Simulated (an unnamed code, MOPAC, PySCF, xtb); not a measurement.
Noncovalent pair: CH4O (SMILES CO) (first 6 atoms) with CH4O (SMILES CO); geometry from B3LYP-D3(BJ)/def2-TZVP.
(charge 0, multiplicity 1):
```xyz
12

C      0.680     0.154    -0.061
O     -0.514     0.212     0.724
H      1.018    -0.875    -0.207
H      1.443     0.695     0.495
H      0.540     0.636    -1.032
H     -1.213    -0.271     0.271
C      0.489     0.178     4.159
O      0.388    -0.858     3.201
H      1.088     1.023     3.797
H      0.983    -0.235     5.039
H     -0.493     0.559     4.465
H     -0.037    -0.500     2.406
```

Monomers are frozen at their geometry in the pair; levels with a basis set take the counterpoise correction.

The state that PM6 reach isn't checked.

Run with the unnamed code; MOPAC for PM6 (differences of heats of formation); PySCF for the dispersion terms; xtb for the GFN methods.

Q: One of these levels gives -6.07 kcal/mol for the interaction energy. Which one is it?
(A) GFN-FF
(B) PBE-D3(BJ)/def2-TZVPPD
(C) PM6

A: B, PBE-D3(BJ)/def2-TZVPPD. The others give -5.47 (GFN-FF), -3.61 (PM6)
